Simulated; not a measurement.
fcc Co (high-temperature phase), treated with PBEsol (PAW).

Settings: plane-wave cutoff 500 eV, 28×28×20 k mesh (along the axes of the cell as run), Fermi–Dirac smearing 0.1 eV, ferromagnetic start, spin-polarised with parallel moments, scalar-relativistic PAW data made under PBE.

Computed at the level's own relaxed cell.

Question: What does this level give for the equilibrium volume per atom and lattice constant a?

Answer: 
* **equilibrium volume per atom**: 10.43 Å³/atom
* **lattice constant a**: 3.468 Å

The run finds no gap.

Note: the magnetic order was assumed, not searched for or taken from measurement; the volume lies 6 % below that of the published cell.

Static lattice: no zero-point or thermal effects.

The result took very roughly 9 core-minutes.
